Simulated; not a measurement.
**Question.** Name a neutral molecule of C, F and H with size of the dipole moment (PBE/def2-TZVPP) between 1.05 and 1.35 D and HOMO energy (PBE0/def2-TZVPP) between -7.85 and -7.55 eV (PBE0-D4/def2-TZVP geometry).

**Answer.** `FC1=CC(F)C1` (1.24 D, -7.74 eV); `C=CF` (1.20 D, -7.75 eV); `FC=C(F)F` (1.09 D, -7.56 eV). Other molecules can fit too; these were computed, each in one conformer that needn't be the lowest.

Wall times of runs on species here: PBE0-D4/def2-TZVP vibrational analysis (3 runs), 30 s to 1.9 min each. They ran on 2 to 4 threads of Arm Neoverse V2 (where recorded). Some shared hosts; development build.
